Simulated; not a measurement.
`CNCOC` + NH₃ → `CNCN` + CH₃OH  (substitution at a C–O bond)

Computed with an electronic-structure code on PBE0-D4/def2-TZVP structures; ΔE is electronic, products minus reactants. CBS: MP2 limit from def2 TZ/QZ plus the TZ coupled-cluster correction, frozen cores. This one scheme is used for every species. Functionals use def2-TZVPP. HSE06 is defined as in plane-wave codes. Each species was taken in one conformer, which may not be the lowest.

```
        level  ΔE (kJ/mol)
     HSE06-D4         13.8
MP2/CBS(def2)         15.1
```

(1) What does CCSD(T)/CBS give? (Estimate.)

Largest T1 diagnostic among the species: 0.010.

Results:

(1) The calculation gave: +15.4 kJ/mol. The listed levels differ from it by -1.6, -0.3 kJ/mol.

In def2-TZVPP, CCSD(T) changes the Hartree–Fock value by +4.7 kJ/mol (the triples alone add +1.7 kJ/mol) and MP2 changes it by +4.4 kJ/mol. The D4 term adds +3.8 kJ/mol with B3LYP and +2.3 kJ/mol with PBE0; it sums over pairs of atoms, weighted by their polarisabilities, and B3LYP, whose exchange is more repulsive, gets the larger term.

B3LYP here is the variant with VWN-RPA as its local correlation; programs differ in this.

CCSD(T)/CBS has its own doubt, a few kJ/mol and more with outer-core shells, so smaller differences from it don't rank the levels.

Wall times of runs on species here (4 to 14 atoms): PBE0-D4/def2-TZVPP single point (4 runs), 0.46 to 3.7 s each; CCSD(T)/def2-TZVPP single point (4 runs), 1.6 s to 8.4 min each. They ran on 2 to 4 threads of various AMD EPYC and Arm Neoverse processors (where recorded). Some hosts were shared with other jobs. The program was a development build.
